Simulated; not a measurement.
Input file for the program: R-BLYP/def2-TZVPPD on CH3Cl (SMILES CCl). Files ending in .json are basis or fitting sets from the Basis Set Exchange.

Input:
```yaml
crystal:
  periodic: [false, false, false]
  atoms:
    - {symbol: C, position_ang: [-0.82271389, -0.58665181, 3.41838988]}
    - {symbol: Cl, position_ang: [0.43476121, 0.63558920, 3.80025670]}
    - {symbol: H, position_ang: [-1.14112637, -1.04863459, 4.34782956]}
    - {symbol: H, position_ang: [-1.65394489, -0.08126289, 2.93669682]}
    - {symbol: H, position_ang: [-0.38919707, -1.32452192, 2.75085591]}
basis:
  gaussian:
    orbitals: def2-TZVPPD.json
hamiltonian:
  xc: {name: BLYP}
scf: {lower_state_search: off}
```

The head of its log:

```
WARN dft: RAYON_NUM_THREADS=2 ignored (pool sized by the plan → 2); use --threads N
Functional definition: BLYP
these checks for a lower state are left out or cut short: stability, starts, cluster_reference, orbital_swaps, neighbouring_geometries, increment
integrals: 0.04 GiB planned
675 factors; their error is unknown
mean field: 0.37 GiB planned
mean field evaluation 1: about -13602.2704 eV, gradient 5.4e1 eV
mean field evaluation 2: about -13591.1669 eV, gradient 7.9e1 eV
```

### Question
Give the final energy of this run.

### Answer
-500.1126 hartree.
